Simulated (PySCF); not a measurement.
C4H4O2.
Bonds: C1–C2, C2–C3 (double), C3–O4 (double), C2–C5, C5–O6 (double). Hydrogens: H7, H8, H9 on C1; H10 on C5.

Computed by this run: PBE0-D3(BJ)/def2-SVP geometry optimisation, gas phase in PySCF; density fitting, grid level 1; the optimiser is geomeTRIC in internal coordinates, started from a GFN2-xTB structure with every atom displaced at random (about 0.01 Å).

Step 0: E = -8290.5977 eV
```
atom  x, y, z in Å  |  force x, y, z in eV/Å
C1     -0.5354   -1.1505   -0.1485   -0.653   1.704   0.152
C2      0.2873    0.1109    0.0037   -2.045  -0.687  -0.013
C3      1.5773    0.0750   -0.0638    6.968   0.243  -0.144
O4      2.7871    0.0755   -0.0993   -4.817  -0.065   0.097
C5     -0.4065    1.3744    0.2149   -0.152   0.541   0.253
O6     -1.6050    1.4820    0.3118    0.053  -0.211  -0.097
H7     -1.4907   -0.9454    0.3562    0.034  -0.124   0.107
H8     -0.0539   -1.9923    0.2683    0.622  -1.335   0.584
H9     -0.7647   -1.3068   -1.1863   -0.146  -0.319  -0.901
H10     0.2551    2.2566    0.3219    0.136   0.252  -0.039
```

Step 1: E = -8290.7776 eV
```
atom  x, y, z in Å  |  force x, y, z in eV/Å
C1     -0.5851   -1.1728   -0.1507    0.024   0.663   0.025
C2      0.3016    0.0382   -0.0044   -0.731  -0.425  -0.014
C3      1.6185    0.0908   -0.0570    1.981   0.825   0.032
O4      2.7656    0.3305   -0.0674   -1.437  -0.648  -0.037
C5     -0.3488    1.3374    0.2094    0.028   0.247   0.170
O6     -1.5439    1.4697    0.3020   -0.036  -0.054  -0.058
H7     -1.5254   -0.9236    0.3618    0.040  -0.111   0.073
H8     -0.1387   -2.0650    0.2744    0.115  -0.416   0.128
H9     -0.8350   -1.3307   -1.2020   -0.018  -0.199  -0.282
H10     0.3420    2.2048    0.3128    0.034   0.119  -0.039
```

Step 2: E = -8290.8232 eV
```
atom  x, y, z in Å  |  force x, y, z in eV/Å
C1     -0.5651   -1.1617   -0.1526   -0.069   0.270  -0.047
C2      0.2772    0.0771    0.0094    0.070  -0.073   0.050
C3      1.6028    0.0787   -0.0551    0.129   0.417   0.065
O4      2.7517    0.2035   -0.0855    0.090  -0.211  -0.038
C5     -0.3625    1.3889    0.2308   -0.145  -0.487  -0.228
O6     -1.5635    1.4824    0.2937   -0.073   0.290   0.106
H7     -1.5136   -0.9696    0.3679   -0.004  -0.050   0.040
H8     -0.0848   -2.0533    0.2665    0.004  -0.056   0.015
H9     -0.8051   -1.3410   -1.2116    0.011  -0.056  -0.011
H10     0.3136    2.2742    0.3154   -0.014  -0.044   0.047
```

Q: Estimate the geometry and energy of step 3. (The exact step hangs on the optimiser's Hessian estimate; all steps are aligned on step 2, rigid shifts and turns removed.)

A: E = -8290.7985 eV, largest force 1.314 eV/Å
```
atom  x, y, z in Å  |  force x, y, z in eV/Å
C1     -0.5456   -1.1652   -0.1584   -0.001  -0.285  -0.100
C2      0.2573    0.0952    0.0122   -0.266   0.148   0.016
C3      1.5916    0.0943   -0.0512   -1.303   0.161   0.069
O4      2.7362    0.1303   -0.0931    1.050  -0.024  -0.037
C5     -0.4038    1.3995    0.2283    0.478   0.471   0.016
O6     -1.5877    1.6181    0.3188    0.049  -0.705  -0.087
H7     -1.4999   -1.0243    0.3675   -0.028   0.011   0.010
H8     -0.0361   -2.0513    0.2620   -0.119   0.177  -0.063
H9     -0.7725   -1.3724   -1.2217    0.026   0.071   0.174
H10     0.3112    2.2551    0.3147    0.113  -0.024   0.002
```

The energy changes by +0.0247 eV. The first-order estimate −F·Δx gives -0.0660 eV and the mean of the old and new forces, exact on a quadratic surface, +0.0222 eV. The step makes an angle of 67° with the force vector and moves no atom by more than 0.140 Å. The energy falls at the start of this step and ends higher, so the step passed the lowest point of its straight line.

The cost below is that of the whole optimisation. Hardware: one thread, Arm Neoverse V1 (aarch64), shared host with 32 logical CPUs at a one-minute load of 12. Cost: 27 s of wall time, 0.41 GiB resident at most.
